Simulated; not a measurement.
Predict the output of the script below (the DFT code, driven from Python).

`c4h3cl.py`
```python
'''Gap between spin states of C4H3Cl at one geometry.'''

from dataclasses import dataclass

import dft
from ase import Atoms


@dataclass
class Options:
    basis: str = 'def2-SVP'
    method: str = 'MP2'


settings = Options()

atoms = Atoms(['Cl', 'C', 'C', 'C', 'C', 'H', 'H', 'H'], positions=[
    [-1.4851, -0.6612, 2.0837],
    [-0.5119, -0.1919, 0.7169],
    [0.4521, 0.6901, 0.4771],
    [0.6682, 0.2307, -0.8592],
    [-0.3983, -0.6658, -0.6455],
    [0.997, 1.4581, 1.0762],
    [1.2522, 0.4811, -1.6951],
    [-1.1851, -0.6612, 2.0837],
])
geometry = dft.Crystal.molecule_from_ase(atoms)

calculation = geometry.calculation().basis(gaussian=settings.basis).correlation(settings.method)
found = {}
for unpaired in [0, 2]:
    r = calculation.spin('collinear', total=unpaired).run(threads=1).report
    s = unpaired / 2
    found[unpaired] = r['free_energy_ev']
    print(f'2S+1 = {unpaired + 1}: E = {found[unpaired]:.5f} eV, <S^2> = {abs(r["mean_field"]["state"]["spin_squared"]):.3f} (pure state {s * (s + 1):.2f})')
lowest = min(found, key=found.get)
for unpaired, e in found.items():
    print(f'multiplicity {unpaired + 1}: {23.060548 * (e - found[lowest]):.1f} kcal/mol above the lowest')
```

```console
$ python c4h3cl.py
2S+1 = 1: E = -16458.21421 eV, <S^2> = 2.191 (pure state 0.00)
2S+1 = 3: E = -16458.34879 eV, <S^2> = 2.775 (pure state 2.00)
multiplicity 1: 3.1 kcal/mol above the lowest
multiplicity 3: 0.0 kcal/mol above the lowest
```

Reading the output:
- The input holds a mistake (two atoms almost overlap), so what it prints is no property of C4H3Cl.
- The geometry is a force-field or estimated start, not a minimum of this method, and the basis set is short of its limit. All parts are taken at fixed geometry, without zero-point energy.
- The expectation value of S² is noticeably off S(S+1) in at least one run, so that state is spin-contaminated.
- S² is that of the Hartree-Fock reference.
- Wall time of the script: 30 s on 1 thread of Arm Neoverse V2 (shared host), peak memory 0.27 GiB.
